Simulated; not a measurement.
System: fcc Cu. Method: r²SCAN (plane waves, PAW).

Run with plane-wave cutoff 600 eV, 30×30×30 k mesh, Fermi–Dirac smearing of the program's default width, no spin polarisation, scalar-relativistic PAW data made under PBE.

Computed at the level's own relaxed cell.

Hill averages of the elastic tensor: K = 162.7 GPa, G = 59.2 GPa. Volume 11.439 Å³/atom, mean atomic mass 63.546 u.

Work out the density, the sound velocities of a polycrystal and the elastic Debye temperature, and Pugh's ratio at this level.

ρ = 1.66054 × 63.546/11.439 = 9.225 g/cm³. v_l = √[(K + 4G/3)/ρ] = 5.118 km/s and v_t = √(G/ρ) = 2.533 km/s. The mean follows from 3/v_m³ = 1/v_l³ + 2/v_t³: v_m = 2.843 km/s. Θ_D = (ħ/k_B) v_m (6π²/V)^(1/3) = 76.38 K Å s/km × 2.843 × 1.7299 Å⁻¹ = 376 K, counting all atoms of the cell. K/G = 2.75, to be set beside Pugh's rough bound of 1.75 between brittle and ductile metals.
